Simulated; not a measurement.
A nudged elastic band was laid between two geometries of AlH3O + H4Si (10 atoms, charge 0, multiplicity 1).

Level of theory: RKS PBE-D4/def2-SVP.

```
movable images  : 5
climbing image  : yes
spring          : 5.0 eV/Å²
optimiser       : quadratic models (default)
start path      : through a guess of the saddle point
force threshold : 0.03 eV/Å
iteration limit : 60
end points      : relaxed
```

Image 0:

```xyz
10
Properties=species:S:1:pos:R:3
Al 0.597 -1.182 -0.655
O 1.834 -0.677 -1.753
H -0.949 -1.136 -1.092
H 1.132 -1.934 0.645
H 0.417 0.664 0.408
Si -0.883 1.047 1.104
H 1.634 -0.291 -2.620
H -0.508 2.023 2.182
H -1.787 1.682 0.090
H -1.486 -0.194 1.689
```

Image 6:

```xyz
10
Properties=species:S:1:pos:R:3
Al 0.070 -1.227 -0.168
O 1.106 -0.026 -1.487
H -0.916 -1.992 -1.180
H 1.358 -1.978 0.441
H 0.599 0.758 -1.783
Si -0.879 0.662 1.118
H 1.935 0.322 -1.100
H 0.161 1.411 1.930
H -1.423 1.716 0.163
H -2.012 0.355 2.067
```

Task: Which bonds break or form, and what moves?

Result: Bonds broken: H5–Si6. Bonds formed: Al1–Si6, O2–H5. AlH3O + H4Si becomes AlH7OSi.

Task: Give the energies along the band, and the barrier.

Result: It converged. The highest image is number 3 of 0 to 6, 1.09 eV above the first end and 0.72 eV above the last; the last end lies 0.37 eV above the first. A vibrational analysis at the climbing image gives one clearly imaginary mode, 1088i cm⁻¹: a first-order saddle point. The orbitals stay closed-shell, which can raise the energy where a bond breaks towards radicals; this wasn't checked here.

```tsv
image	path coordinate (Å)	energy (eV)	H5–Si6 (Å)	Al1–Si6 (Å)	O2–H5 (Å)
0	0.00	0.00	1.52	3.20	2.91
1	0.83	0.01	1.52	3.22	2.71
2	1.65	0.15	1.53	3.06	2.20
3	2.48	1.09	1.90	2.65	1.29
4	3.71	0.41	2.93	2.48	0.98
5	4.93	0.39	3.18	2.48	0.98
6	6.16	0.37	3.26	2.47	0.98
```

Task: What is the geometry of the highest image?

Result: 
```xyz
10
Properties=species:S:1:pos:R:3:forces:R:3
Al 0.315 -1.240 -0.285 0.00 0.00 0.00
O 1.471 -0.063 -1.203 0.00 0.01 0.00
H -0.854 -1.817 -1.211 0.00 0.00 0.00
H 1.054 -2.005 0.899 0.00 0.00 0.00
H 0.643 0.587 -0.461 0.00 -0.01 0.00
Si -0.699 0.940 0.836 0.00 -0.01 0.00
H 1.271 0.140 -2.138 0.00 0.00 0.00
H 0.012 1.689 1.932 0.00 0.00 0.00
H -1.640 1.871 0.118 0.00 0.00 0.00
H -1.573 -0.102 1.515 0.00 0.00 0.00
```

Task: What are the harmonic wavenumbers there?

Result: 1088i, 117, 199, 261, 320, 351, 407, 447, 486, 596, 656, 694, 742, 840, 879, 899, 1116, 1547, 1878, 1909, 2088, 2151, 2168, 3700 cm⁻¹.

The band took 18 iterations and roughly 4 core-minutes.

The run took 120 s on 2 threads of Intel(R) Xeon(R) Platinum 8259CL CPU @ 2.50GHz (Skylake/Cascade Lake), on a shared host, peak memory 0.13 GiB.
